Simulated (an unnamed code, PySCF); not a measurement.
BP86/def2-SVP against CCSD(T) for BeF2. Each level is taken at its own relaxed geometries (PySCF for BP86/def2-SVP; the unnamed code for the rest; where no basis is named, def2-TZVP; correlated levels with the program's default frozen cores; DFT functionals carry a dispersion term only where D3 is named; B3LYP without a tag has the VWN-RPA local term).

The structure compared is the lowest at CCSD(T) among those that both levels reach and that pass the checks made (modes over 15 cm⁻¹, clear bonding, no singlet with degenerate open orbitals and, where defined, T1 under 0.022 for singlets or 0.03 for open shells and <S²> within 0.1 of the pure value). Its geometry at BP86/def2-SVP:

```xyz
3

Be    -0.0017     0.0028     0.0015
F      1.2738    -0.0824    -0.5624
F     -1.2777     0.0875     0.5644
```
Charge 0, spin multiplicity 1.

```json
[
 {"quantity": "mean F–Be bond of the singlet (Å)", "BP86/def2-SVP": "1.397", "B3LYP/6-31G*": "1.380", "HF/6-31G*": "1.371", "HF/STO-3G": "1.329", "r2SCANh": "1.378", "CAM-B3LYP": "1.377", "MP2": "1.387", "CCSD(T)": "?"},
 {"quantity": "highest mode of the singlet (cm⁻¹)", "BP86/def2-SVP": "1602", "B3LYP/6-31G*": "1626", "HF/6-31G*": "1674", "HF/STO-3G": "1782", "r2SCANh": "1577", "CAM-B3LYP": "1577", "MP2": "1550", "CCSD(T)": "?"},
 {"quantity": "harmonic zero-point energy of the singlet (kcal/mol)", "BP86/def2-SVP": "4.23", "B3LYP/6-31G*": "4.27", "HF/6-31G*": "4.45", "HF/STO-3G": "4.62", "r2SCANh": "4.27", "CAM-B3LYP": "4.29", "MP2": "4.23", "CCSD(T)": "?"}
]
```

**Question.** Estimate the withheld CCSD(T) values from the levels shown.

**Answer.** 
- mean F–Be bond of the singlet (Å), CCSD(T): 1.383
- highest mode of the singlet (cm⁻¹), CCSD(T): 1561
- harmonic zero-point energy of the singlet (kcal/mol), CCSD(T): 4.25

BP86/def2-SVP − CCSD(T): mean F–Be bond of the singlet (Å) +0.014; highest mode of the singlet (cm⁻¹) +40; harmonic zero-point energy of the singlet (kcal/mol) -0.02.

Singlets are restricted at BP86/def2-SVP, MP2, CCSD(T). Singlets are unrestricted at B3LYP/6-31G*, HF/6-31G*, HF/STO-3G, r2SCANh, CAM-B3LYP. CCSD(T) started from a stationary point reached with r2SCANh/def2-TZVP; MP2 started from a stationary point reached with r2SCANh/def2-TZVP. Only some starts were tried; other isomers or loose complexes may lie lower. Multiplicity 3 is left out (unconverged or unlike at the two levels, or too high above the lowest end found). Multiplicity 5 is left out (unconverged or unlike at the two levels, or too high above the lowest end found). Modes are matched by rank, not by symmetry. 

CCSD(T) is a level with limits of its own, so these are differences from it and not errors. Differences are taken before rounding.
MP2, CCSD(T): Frozen core orbitals: 2, fewer than the noble-gas cores hold.
Bonds are judged by distance (1.2 times the sum of covalent radii, 1.32 for bridging hydrogen, 1.5 where pieces are held stiffly; atoms across a flat four-ring of two O, N, S or halogen bridges, and doubly bridged s-block atoms, are not joined).
